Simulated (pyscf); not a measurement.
# Four-centre exchange: H₃C–Sb(CH₃)–CH₃ (SMILES [CH3][Sb]([CH3])[CH3]) + NH₃ (SMILES N) → H₃C–Sb(CH₃)–NH₂ (SMILES [CH3][Sb]([CH3])[NH2]) + CH₄ (SMILES C)

Gas phase, singlet surface, charge 0. Bonds broken: Sb1–C2, N14–H15. Bonds formed: Sb1–N14, C2–H15. Single points on ωB97X-D3(BJ)/def2-SVP structures (PySCF, gas phase).

Transition state (Å):

```xyz
17

Sb    -0.3034    -0.2724     1.1376
C      1.6236     1.6016     0.6421
C     -1.9510    -1.5431     0.4102
C     -1.5709     1.4577     1.0565
H      1.3991     1.9345     1.6729
H      1.5973     2.5211     0.0216
H      2.6748     1.2527     0.6609
H     -1.5735    -2.5140     0.0504
H     -2.5329    -1.0668    -0.3953
H     -2.6331    -1.7414     1.2540
H     -1.7624     1.7231     0.0059
H     -2.5318     1.2248     1.5402
H     -1.0864     2.3072     1.5548
N      0.3538    -0.1845    -0.9792
H      0.9871     0.6605    -0.5423
H     -0.3516     0.0786    -1.6696
H      0.8908    -0.9810    -1.3269
```

One imaginary mode, 848i cm⁻¹; descent along it reached the two sides named.

```csv
bond,change,reactant side (Å),saddle,product side
Sb1–C2,breaks,2.157,2.7,3.9
N14–H15,breaks,1.021,1.143,2.591
Sb1–N14,forms,3.2,2.218,2.052
C2–H15,forms,3.5,1.641,1.100
```

Electronic energies relative to the separated reactants (kcal/mol):

```tsv
level	barrier	reaction energy	reverse barrier
ωB97X-D3(BJ)/def2-TZVP	48.1	-4.2	52.3
PBE/def2-TZVP	42.1	-4.5	46.6
r²SCAN/def2-TZVP	44.4	-4.8	49.3
B3LYP-D3(BJ)/def2-TZVP	45.2	-4.9	50.1
PBE0-D3(BJ)/def2-TZVP	44.7	-3.6	48.3
M06-2X/def2-TZVP	45.6	-6.0	51.7
ωB97M-D3(BJ)/def2-TZVP	47.7	-4.3	52.0
HF/def2-TZVP	66.6	-5.5	72.1
```

With ωB97M-D3(BJ)/def2-TZVP energies and thermal terms (ideal gas, 1 atm, RRHO with modes under 100 cm⁻¹ raised to 100, one conformer, R ln 2 for chiral ones without a mode under 150 cm⁻¹), in kcal/mol:

| T (K) | ΔH‡ | ΔG‡ | ΔH | ΔG |
|---|---|---|---|---|
| 298 | 45.3 | 55.5 | -4.8 | -4.8 |
| 600 | 45.8 | 65.7 | -4.8 | -4.8 |
| 900 | 46.7 | 75.5 | -4.8 | -4.9 |
| 1200 | 47.6 | 85.0 | -4.8 | -4.9 |

One saddle was located; it need not be the lowest between these sides. Elements past Kr carry the def2 core potentials, without spin-orbit coupling.
